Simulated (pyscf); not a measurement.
Elementary routes open to HO–SiH₃ + F–C•(F)–F in the gas phase (doublet surface):
A. F–C(F)(F)–O–SiH₃ + H• (H–O broken; C–O formed)
B. F–C•(F)–O–SiH₃ + HF (H–O, C–F broken; C–O, F–H formed)

Structures and frequencies: ωB97X-D3(BJ)/def2-SVP in PySCF.

**Question.** Rank the routes by free-energy barrier at 1200 K, lowest first, for ωB97M-D3(BJ)/def2-TZVP energies (ideal gas, 1 atm, RRHO with modes under 100 cm⁻¹ raised to 100, one conformer, R ln 2 for chiral ones without a mode under 150 cm⁻¹).

**Answer.** A (3.76 eV), B (4.25 eV)

Route A is the fastest of these, ahead of the next by 0.50 eV. The most stable products are those of B (ΔG = -0.02 eV), whose barrier is 0.50 eV higher: the kinetic and the thermodynamic product differ. At 298 K A is still the fastest. B: On the product side the descent ends in a complex (not fully relaxed), 0.18 eV under the separated species and 2.91 eV under the saddle at ωB97X-D3(BJ)/def2-TZVP. Only these routes are compared; each barrier is that of the saddle found, and lower ones may exist.
